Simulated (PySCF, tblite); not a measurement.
# C₂H₅FO, a complex of two parts: NMR shifts, interaction energy, infrared bands, spin-spin couplings and electronic excitations, part 2 of 3

tblite 0.8.0 and PySCF 2.14.0. Atoms count from 0, parts from 1.

## 5. Interaction energy: wB97M-D3(BJ)/def2-TZVPD

The job: settings as JSON, then the geometry in Å.

```
{"job": {"kind": "inter", "xc": "wB97M-D3(BJ)", "basis": "def2-TZVPD", "pairs": false}, "charge": 0, "multiplicity": 1, "parts": [{"atoms": "0-4", "charge": 0, "multiplicity": 1}, {"atoms": "5-8", "charge": 0, "multiplicity": 1}]}
C     -0.026508     0.167440     0.031885
F      1.288710    -0.248223     0.147803
H     -0.489375     0.151273     1.027731
H     -0.034833     1.186372    -0.377352
H     -0.557351    -0.522871    -0.637059
C      1.084861    -3.026272     0.126010
O     -0.091993    -3.116894    -0.092012
H      1.837099    -2.994456    -0.695651
H      1.492507    -2.974690     1.161992
```

Level: wB97M-D3(BJ)/def2-TZVPD interaction energy, counterpoise and uncorrected, gas phase.

What it wrote:

```text
part 1, own basis, geometry of the cluster
coarse grid: 17896 points
cycle   1  E = -139.7831913250  dE =  5.185e-03  |g| = 4.744e-01  |ddm| = 1.315e+00
cycle   2  E = -139.7795675095  dE =  3.624e-03  |g| = 5.583e-01  |ddm| = 4.710e-01
cycle   3  E = -139.8224661172  dE = -4.290e-02  |g| = 2.620e-02  |ddm| = 2.006e-01
cycle   4  E = -139.8225717353  dE = -1.056e-04  |g| = 8.651e-03  |ddm| = 1.982e-02
cycle   5  E = -139.8225873510  dE = -1.562e-05  |g| = 2.578e-03  |ddm| = 7.964e-03
cycle   6  E = -139.8225889328  dE = -1.582e-06  |g| = 3.119e-04  |ddm| = 2.332e-03
final grid: 38928 points
cycle   7  E = -139.8225612506  dE = -4.372e-08  |g| = 2.942e-04  |ddm| = 1.968e-03
cycle   8  E = -139.8225612522  dE = -1.599e-09  |g| = 3.097e-04  |ddm| = 3.639e-04
cycle   9  E = -139.8225612662  dE = -1.395e-08  |g| = 2.453e-05  |ddm| = 1.209e-04
cycle  10  E = -139.8225612663  dE = -1.531e-10  |g| = 9.711e-06  |ddm| = 3.234e-05
converged SCF energy = -139.8225612663

part 2, own basis, geometry of the cluster
coarse grid: 15304 points
cycle   1  E = -114.4515268561  dE =  2.054e-01  |g| = 7.660e-01  |ddm| = 1.398e+00
cycle   2  E = -114.3197227223  dE =  1.318e-01  |g| = 1.206e+00  |ddm| = 9.194e-01
cycle   3  E = -114.5746353015  dE = -2.549e-01  |g| = 4.191e-02  |ddm| = 5.098e-01
cycle   4  E = -114.5750260885  dE = -3.908e-04  |g| = 1.587e-02  |ddm| = 3.293e-02
cycle   5  E = -114.5750900099  dE = -6.392e-05  |g| = 5.211e-03  |ddm| = 1.232e-02
cycle   6  E = -114.5750996117  dE = -9.602e-06  |g| = 1.269e-03  |ddm| = 5.600e-03
final grid: 33160 points
cycle   7  E = -114.5750963728  dE = -6.442e-07  |g| = 9.543e-04  |ddm| = 2.191e-03
cycle   8  E = -114.5750963869  dE = -1.407e-08  |g| = 1.247e-03  |ddm| = 8.924e-04
cycle   9  E = -114.5750966309  dE = -2.440e-07  |g| = 1.190e-04  |ddm| = 5.454e-04
cycle  10  E = -114.5750966416  dE = -1.064e-08  |g| = 8.974e-05  |ddm| = 2.037e-04
cycle  11  E = -114.5750966443  dE = -2.750e-09  |g| = 2.260e-06  |ddm| = 1.206e-04
cycle  12  E = -114.5750966443  dE = -1.933e-12  |g| = 3.704e-07  |ddm| = 4.103e-06
converged SCF energy = -114.5750966443

part 1, own basis, relaxed alone
coarse grid: 17896 points
cycle   1  E = -139.7838620112  dE =  1.339e-02  |g| = 4.709e-01  |ddm| = 1.316e+00
cycle   2  E = -139.7809448507  dE =  2.917e-03  |g| = 5.495e-01  |ddm| = 4.664e-01
cycle   3  E = -139.8223818674  dE = -4.144e-02  |g| = 2.624e-02  |ddm| = 1.974e-01
cycle   4  E = -139.8224865551  dE = -1.047e-04  |g| = 8.584e-03  |ddm| = 1.979e-02
cycle   5  E = -139.8225019021  dE = -1.535e-05  |g| = 2.583e-03  |ddm| = 7.902e-03
cycle   6  E = -139.8225034788  dE = -1.577e-06  |g| = 3.042e-04  |ddm| = 2.314e-03
final grid: 38928 points
cycle   7  E = -139.8224851660  dE = -4.021e-08  |g| = 2.880e-04  |ddm| = 1.508e-03
cycle   8  E = -139.8224851676  dE = -1.553e-09  |g| = 3.026e-04  |ddm| = 2.869e-04
cycle   9  E = -139.8224851808  dE = -1.327e-08  |g| = 2.346e-05  |ddm| = 1.175e-04
cycle  10  E = -139.8224851810  dE = -1.417e-10  |g| = 9.354e-06  |ddm| = 2.793e-05
converged SCF energy = -139.8224851810

part 2, own basis, relaxed alone
coarse grid: 15304 points
cycle   1  E = -114.4517977047  dE =  2.070e-01  |g| = 7.655e-01  |ddm| = 1.397e+00
cycle   2  E = -114.3212998523  dE =  1.305e-01  |g| = 1.203e+00  |ddm| = 9.180e-01
cycle   3  E = -114.5746055181  dE = -2.533e-01  |g| = 4.171e-02  |ddm| = 5.084e-01
cycle   4  E = -114.5749932086  dE = -3.877e-04  |g| = 1.576e-02  |ddm| = 3.272e-02
cycle   5  E = -114.5750563271  dE = -6.312e-05  |g| = 5.174e-03  |ddm| = 1.218e-02
cycle   6  E = -114.5750657959  dE = -9.469e-06  |g| = 1.258e-03  |ddm| = 5.517e-03
final grid: 33160 points
cycle   7  E = -114.5750714624  dE = -6.290e-07  |g| = 9.214e-04  |ddm| = 2.416e-03
cycle   8  E = -114.5750714815  dE = -1.916e-08  |g| = 1.197e-03  |ddm| = 8.954e-04
cycle   9  E = -114.5750717059  dE = -2.243e-07  |g| = 1.167e-04  |ddm| = 5.191e-04
cycle  10  E = -114.5750717160  dE = -1.009e-08  |g| = 8.893e-05  |ddm| = 1.858e-04
cycle  11  E = -114.5750717186  dE = -2.664e-09  |g| = 2.372e-06  |ddm| = 1.131e-04
cycle  12  E = -114.5750717186  dE = -2.615e-12  |g| = 5.015e-07  |ddm| = 8.854e-06
converged SCF energy = -114.5750717186

cluster
final grid: 72088 points
cycle   1  E = -254.4002474453  dE = -1.490e-03  |g| = 1.763e-02  |ddm| = 4.263e-01
cycle   2  E = -254.4003501618  dE = -1.027e-04  |g| = 1.643e-02  |ddm| = 6.418e-02
cycle   3  E = -254.4004008161  dE = -5.065e-05  |g| = 5.038e-03  |ddm| = 1.025e-02
cycle   4  E = -254.4004098894  dE = -9.073e-06  |g| = 1.173e-03  |ddm| = 9.395e-03
cycle   5  E = -254.4004103669  dE = -4.775e-07  |g| = 2.651e-04  |ddm| = 1.580e-03
cycle   6  E = -254.4004103943  dE = -2.737e-08  |g| = 1.259e-04  |ddm| = 7.649e-04
cycle   7  E = -254.4004103979  dE = -3.598e-09  |g| = 4.198e-05  |ddm| = 1.794e-04
cycle   8  E = -254.4004103984  dE = -5.501e-10  |g| = 8.024e-06  |ddm| = 6.046e-05
converged SCF energy = -254.4004103984

part 1 in the basis of the cluster
final grid: 72088 points
cycle   1  E = -139.8226165369  dE = -5.527e-05  |g| = 1.358e-03  |ddm| = 2.741e-01
cycle   2  E = -139.8226176975  dE = -1.161e-06  |g| = 2.291e-04  |ddm| = 3.831e-02
cycle   3  E = -139.8226177401  dE = -4.254e-08  |g| = 5.394e-05  |ddm| = 6.834e-03
cycle   4  E = -139.8226177406  dE = -5.201e-10  |g| = 3.091e-05  |ddm| = 1.464e-04
converged SCF energy = -139.8226177406

part 2 in the basis of the cluster
final grid: 72088 points
cycle   1  E = -114.5751324299  dE = -3.625e-05  |g| = 1.058e-03  |ddm| = 2.332e-01
cycle   2  E = -114.5751330778  dE = -6.480e-07  |g| = 1.739e-04  |ddm| = 2.888e-02
cycle   3  E = -114.5751330995  dE = -2.170e-08  |g| = 1.616e-05  |ddm| = 4.715e-03
cycle   4  E = -114.5751330996  dE = -9.899e-11  |g| = 1.588e-05  |ddm| = 1.487e-04
converged SCF energy = -114.5751330996

Interaction energy (kcal/mol)
  counterpoise       -2.799
  uncorrected        -2.858
  dispersion part    -1.130
  deformation        -0.063
  binding            -2.862

Decomposition of the uncorrected value (kcal/mol)
  electrostatic      -3.791
  Pauli               3.100
  orbital            -1.037
  dispersion         -1.130

Charge of each part in the cluster: 0.006 -0.006
```

It took 32 s on 1 thread of Arm Neoverse V2, shared host; peak memory 0.61 GiB.

Contacts at this geometry (a selection, picked against the atoms' radii; other short pairs can be missing):

```
  atoms  distance (Å)  kind (by distance and angle)  angle (°)
F1···C5          2.79  inside the van der Waals sum          –
```

The decomposition goes in steps from the parts' own densities: electrostatics between them unchanged, then the rise on making their orbitals orthogonal (called Pauli here; it holds the exchange-correlation between the parts too, so it can be small or negative at long range), then orbital relaxation, then the dispersion term. Charges of the parts share the cluster's density out in proportion to the parts' own densities.

The SCF energies in the log hold no dispersion term; the tabulated energies do.

The parts:

```
part  SMILES  deformation (kcal/mol)  HOMO alone (eV)  charge in the cluster (e)
   1      CF                   -0.05           -12.42                      0.006
   2     C=O                   -0.02           -10.37                     -0.006
```

A deformation below zero shows that the part was relaxed at another level.

## 6. Interaction energy: PBE0-D3(BJ)/def2-TZVPD

The job: settings as JSON, then the geometry in Å.

```
{"job": {"kind": "inter", "xc": "PBE0", "basis": "def2-TZVPD", "disp": "d3bj"}, "charge": 0, "multiplicity": 1, "parts": [{"atoms": "0-4", "charge": 0, "multiplicity": 1}, {"atoms": "5-8", "charge": 0, "multiplicity": 1}]}
C     -0.026508     0.167440     0.031885
F      1.288710    -0.248223     0.147803
H     -0.489375     0.151273     1.027731
H     -0.034833     1.186372    -0.377352
H     -0.557351    -0.522871    -0.637059
C      1.084861    -3.026272     0.126010
O     -0.091993    -3.116894    -0.092012
H      1.837099    -2.994456    -0.695651
H      1.492507    -2.974690     1.161992
```

Level: PBE0-D3(BJ)/def2-TZVPD interaction energy, counterpoise and uncorrected, gas phase.

What it wrote:

```text
part 1, own basis, geometry of the cluster
coarse grid: 4032 points
cycle   1  E = -139.6256436122  dE = -9.378e-03  |g| = 4.217e-01  |ddm| = 1.388e+00
cycle   2  E = -139.5926647088  dE =  3.298e-02  |g| = 6.482e-01  |ddm| = 5.228e-01
cycle   3  E = -139.6537808230  dE = -6.112e-02  |g| = 3.074e-02  |ddm| = 2.933e-01
cycle   4  E = -139.6539192904  dE = -1.385e-04  |g| = 1.063e-02  |ddm| = 2.053e-02
cycle   5  E = -139.6539426224  dE = -2.333e-05  |g| = 3.543e-03  |ddm| = 7.495e-03
cycle   6  E = -139.6539452376  dE = -2.615e-06  |g| = 1.938e-04  |ddm| = 2.402e-03
final grid: 38928 points
cycle   7  E = -139.6553423927  dE = -2.852e-05  |g| = 5.136e-03  |ddm| = 4.838e-02
cycle   8  E = -139.6553405923  dE =  1.800e-06  |g| = 6.155e-03  |ddm| = 6.159e-03
cycle   9  E = -139.6553480341  dE = -7.442e-06  |g| = 8.523e-04  |ddm| = 2.932e-03
cycle  10  E = -139.6553481357  dE = -1.016e-07  |g| = 2.014e-04  |ddm| = 5.160e-04
cycle  11  E = -139.6553481418  dE = -6.136e-09  |g| = 1.830e-05  |ddm| = 1.012e-04
cycle  12  E = -139.6553481418  dE = -4.763e-11  |g| = 1.593e-06  |ddm| = 1.548e-05
converged SCF energy = -139.6553481418

part 2, own basis, geometry of the cluster
coarse grid: 3416 points
cycle   1  E = -114.3195159440  dE =  2.083e-01  |g| = 7.146e-01  |ddm| = 1.358e+00
cycle   2  E = -113.9068732573  dE =  4.126e-01  |g| = 1.614e+00  |ddm| = 1.033e+00
cycle   3  E = -114.4211070609  dE = -5.142e-01  |g| = 3.350e-02  |ddm| = 7.055e-01
cycle   4  E = -114.4212769202  dE = -1.699e-04  |g| = 2.301e-02  |ddm| = 4.134e-02
cycle   5  E = -114.4213886198  dE = -1.117e-04  |g| = 5.779e-03  |ddm| = 1.315e-02
cycle   6  E = -114.4213951092  dE = -6.489e-06  |g| = 1.341e-03  |ddm| = 3.226e-03
final grid: 33160 points
cycle   7  E = -114.4194290073  dE =  1.434e-06  |g| = 1.061e-02  |ddm| = 4.294e-02
cycle   8  E = -114.4193621528  dE =  6.685e-05  |g| = 2.187e-02  |ddm| = 1.282e-02
cycle   9  E = -114.4194488182  dE = -8.667e-05  |g| = 6.822e-04  |ddm| = 9.045e-03
cycle  10  E = -114.4194489167  dE = -9.851e-08  |g| = 1.162e-04  |ddm| = 4.069e-04
cycle  11  E = -114.4194489198  dE = -3.032e-09  |g| = 1.468e-05  |ddm| = 9.251e-05
cycle  12  E = -114.4194489198  dE = -4.854e-11  |g| = 1.192e-06  |ddm| = 1.345e-05
converged SCF energy = -114.4194489198

part 1, own basis, relaxed alone
coarse grid: 4032 points
cycle   1  E = -139.6262616472  dE = -2.033e-03  |g| = 4.189e-01  |ddm| = 1.393e+00
cycle   2  E = -139.5948204397  dE =  3.144e-02  |g| = 6.383e-01  |ddm| = 5.159e-01
cycle   3  E = -139.6539078304  dE = -5.909e-02  |g| = 3.076e-02  |ddm| = 2.885e-01
cycle   4  E = -139.6540460269  dE = -1.382e-04  |g| = 1.035e-02  |ddm| = 2.025e-02
cycle   5  E = -139.6540679739  dE = -2.195e-05  |g| = 3.543e-03  |ddm| = 7.348e-03
cycle   6  E = -139.6540705986  dE = -2.625e-06  |g| = 1.927e-04  |ddm| = 2.386e-03
final grid: 38928 points
cycle   7  E = -139.6553604277  dE = -2.829e-05  |g| = 4.980e-03  |ddm| = 5.345e-02
cycle   8  E = -139.6553589422  dE =  1.486e-06  |g| = 5.845e-03  |ddm| = 5.961e-03
cycle   9  E = -139.6553657795  dE = -6.837e-06  |g| = 7.975e-04  |ddm| = 2.841e-03
cycle  10  E = -139.6553658671  dE = -8.758e-08  |g| = 1.981e-04  |ddm| = 4.811e-04
cycle  11  E = -139.6553658729  dE = -5.828e-09  |g| = 1.695e-05  |ddm| = 9.515e-05
cycle  12  E = -139.6553658730  dE = -3.843e-11  |g| = 1.520e-06  |ddm| = 1.397e-05
converged SCF energy = -139.6553658730

part 2, own basis, relaxed alone
coarse grid: 3416 points
cycle   1  E = -114.3195880743  dE =  2.103e-01  |g| = 7.146e-01  |ddm| = 1.357e+00
cycle   2  E = -113.9094072311  dE =  4.102e-01  |g| = 1.610e+00  |ddm| = 1.035e+00
cycle   3  E = -114.4210565745  dE = -5.116e-01  |g| = 3.340e-02  |ddm| = 7.065e-01
cycle   4  E = -114.4212258480  dE = -1.693e-04  |g| = 2.299e-02  |ddm| = 4.161e-02
cycle   5  E = -114.4213375181  dE = -1.117e-04  |g| = 5.736e-03  |ddm| = 1.313e-02
cycle   6  E = -114.4213439218  dE = -6.404e-06  |g| = 1.322e-03  |ddm| = 3.216e-03
final grid: 33160 points
cycle   7  E = -114.4194269273  dE =  1.072e-06  |g| = 1.049e-02  |ddm| = 4.572e-02
cycle   8  E = -114.4193622940  dE =  6.463e-05  |g| = 2.153e-02  |ddm| = 1.263e-02
cycle   9  E = -114.4194462482  dE = -8.395e-05  |g| = 7.060e-04  |ddm| = 8.916e-03
cycle  10  E = -114.4194463538  dE = -1.056e-07  |g| = 1.169e-04  |ddm| = 4.137e-04
cycle  11  E = -114.4194463568  dE = -3.034e-09  |g| = 1.257e-05  |ddm| = 7.910e-05
cycle  12  E = -114.4194463569  dE = -3.547e-11  |g| = 8.915e-07  |ddm| = 9.743e-06
converged SCF energy = -114.4194463569

cluster
final grid: 72088 points
cycle   1  E = -254.0777806694  dE = -1.672e-03  |g| = 2.344e-02  |ddm| = 4.031e-01
cycle   2  E = -254.0775095806  dE =  2.711e-04  |g| = 4.630e-02  |ddm| = 3.959e-02
cycle   3  E = -254.0779040581  dE = -3.945e-04  |g| = 2.698e-03  |ddm| = 2.047e-02
cycle   4  E = -254.0779053281  dE = -1.270e-06  |g| = 1.021e-03  |ddm| = 2.391e-03
cycle   5  E = -254.0779055728  dE = -2.448e-07  |g| = 2.293e-04  |ddm| = 1.046e-03
cycle   6  E = -254.0779055844  dE = -1.160e-08  |g| = 4.990e-05  |ddm| = 2.393e-04
cycle   7  E = -254.0779055848  dE = -4.142e-10  |g| = 1.653e-05  |ddm| = 3.564e-05
converged SCF energy = -254.0779055848

part 1 in the basis of the cluster
final grid: 72088 points
cycle   1  E = -139.6553952723  dE = -4.651e-05  |g| = 3.766e-04  |ddm| = 2.148e-01
cycle   2  E = -139.6553953481  dE = -7.585e-08  |g| = 3.430e-05  |ddm| = 8.625e-03
cycle   3  E = -139.6553953484  dE = -2.989e-10  |g| = 2.459e-05  |ddm| = 4.449e-04
converged SCF energy = -139.6553953484

part 2 in the basis of the cluster
final grid: 72088 points
cycle   1  E = -114.4194919002  dE = -4.328e-05  |g| = 3.562e-04  |ddm| = 2.516e-01
cycle   2  E = -114.4194919673  dE = -6.708e-08  |g| = 6.580e-05  |ddm| = 8.086e-03
cycle   3  E = -114.4194919657  dE =  1.650e-09  |g| = 1.221e-04  |ddm| = 3.964e-04
cycle   4  E = -114.4194919683  dE = -2.654e-09  |g| = 1.103e-05  |ddm| = 6.167e-05
cycle   5  E = -114.4194919683  dE = -2.552e-11  |g| = 1.922e-06  |ddm| = 9.664e-06
converged SCF energy = -114.4194919683

Interaction energy (kcal/mol)
  counterpoise       -2.739
  uncorrected        -2.795
  dispersion part    -0.845
  deformation         0.010
  binding            -2.729

Decomposition of the uncorrected value (kcal/mol)
  electrostatic      -3.565
  Pauli               2.742
  orbital            -1.127
  dispersion         -0.845

Charge of each part in the cluster: 0.007 -0.007
```

Wall time 16 s (1 thread of Arm Neoverse V2, shared host); peak memory 0.61 GiB.

Counterpoise interaction energy: -2.74 kcal/mol.

## 7. Infrared spectrum: PBE0-D3(BJ)/def2-SVPD

The job: settings as JSON, then the geometry in Å.

```
{"job": {"kind": "irdft", "xc": "PBE0", "basis": "def2-SVPD", "disp": "d3bj", "grid": 2}, "charge": 0, "multiplicity": 1, "parts": [{"atoms": "0-4", "charge": 0, "multiplicity": 1}, {"atoms": "5-8", "charge": 0, "multiplicity": 1}]}
C     -0.026508     0.167440     0.031885
F      1.288710    -0.248223     0.147803
H     -0.489375     0.151273     1.027731
H     -0.034833     1.186372    -0.377352
H     -0.557351    -0.522871    -0.637059
C      1.084861    -3.026272     0.126010
O     -0.091993    -3.116894    -0.092012
H      1.837099    -2.994456    -0.695651
H      1.492507    -2.974690     1.161992
```

Level: PBE0-D3(BJ)/def2-SVPD harmonic vibrations by differences of gradients, gas phase.

What it wrote:

```text
coarse grid: 7448 points
cycle   1  E = -253.6480976656  dE =  1.703e-01  |g| = 7.446e-01  |ddm| = 3.038e+00
cycle   2  E = -253.2885768916  dE =  3.595e-01  |g| = 1.541e+00  |ddm| = 1.466e+00
cycle   3  E = -253.7554357776  dE = -4.669e-01  |g| = 1.288e-01  |ddm| = 1.026e+00
cycle   4  E = -253.7574884448  dE = -2.053e-03  |g| = 7.625e-02  |ddm| = 1.276e-01
cycle   5  E = -253.7584399661  dE = -9.515e-04  |g| = 8.160e-03  |ddm| = 4.601e-02
cycle   6  E = -253.7584526743  dE = -1.271e-05  |g| = 2.544e-03  |ddm| = 7.677e-03
cycle   7  E = -253.7584540218  dE = -1.347e-06  |g| = 7.329e-04  |ddm| = 2.352e-03
final grid: 72088 points
cycle   8  E = -253.7985500836  dE = -5.402e-06  |g| = 1.079e-02  |ddm| = 3.318e-02
cycle   9  E = -253.7984962093  dE =  5.387e-05  |g| = 1.998e-02  |ddm| = 2.027e-02
cycle  10  E = -253.7985724049  dE = -7.620e-05  |g| = 2.078e-03  |ddm| = 1.304e-02
cycle  11  E = -253.7985733138  dE = -9.089e-07  |g| = 2.776e-04  |ddm| = 1.672e-03
cycle  12  E = -253.7985733249  dE = -1.109e-08  |g| = 1.009e-04  |ddm| = 2.477e-04
cycle  13  E = -253.7985733267  dE = -1.775e-09  |g| = 1.202e-05  |ddm| = 7.449e-05
cycle  14  E = -253.7985733267  dE = -2.933e-11  |g| = 3.275e-06  |ddm| = 1.421e-05
converged SCF energy = -253.7985733267

mode    cm-1     km/mol
  1     -29.3      0.32
  2      47.2     20.85
  3      82.8      9.16
  4      97.9     30.25
  5     124.8      0.73
  6     155.0      0.37
  7    1073.1    104.20
  8    1189.2      0.98
  9    1190.7      2.90
 10    1192.3      0.26
 11    1259.0     10.99
 12    1454.5      1.20
 13    1460.7      7.74
 14    1464.1      8.49
 15    1512.7     10.50
 16    1866.4    120.59
 17    2926.1     61.38
 18    3003.3     82.40
 19    3059.2     27.71
 20    3167.1     18.64
 21    3174.6     11.86
```

Wall time 4.7 min (1 thread of Arm Neoverse V2, shared host); peak memory 0.6 GiB.

The strongest bands and the atoms that carry them:

```
cm⁻¹  km/mol                      atoms
  98    30.2           F1 39 %, C5 36 %
1073   104.2           C0 52 %, F1 43 %
1866   120.6           C5 56 %, O6 39 %
2926    61.4           H8 48 %, H7 48 %
3003    82.4  H7 45 %, H8 44 %, C5 11 %
3059    27.7  H3 36 %, H2 33 %, H4 29 %
```

Strongest bands of the parts alone (cm⁻¹, km/mol): part 1: 1094 (114), 3050 (34), 3158 (22); part 2: 1873 (121), 2910 (70), 2984 (96).

On forming the cluster at 298.15 K and 1 atm (harmonic, kcal/mol): zero-point energy +0.79, all enthalpy terms beyond the electronic energy +0.72, −TΔS +7.73. 1 imaginary mode is left out of these sums, so they are rough.

(Part 2 of 3 ends here.)
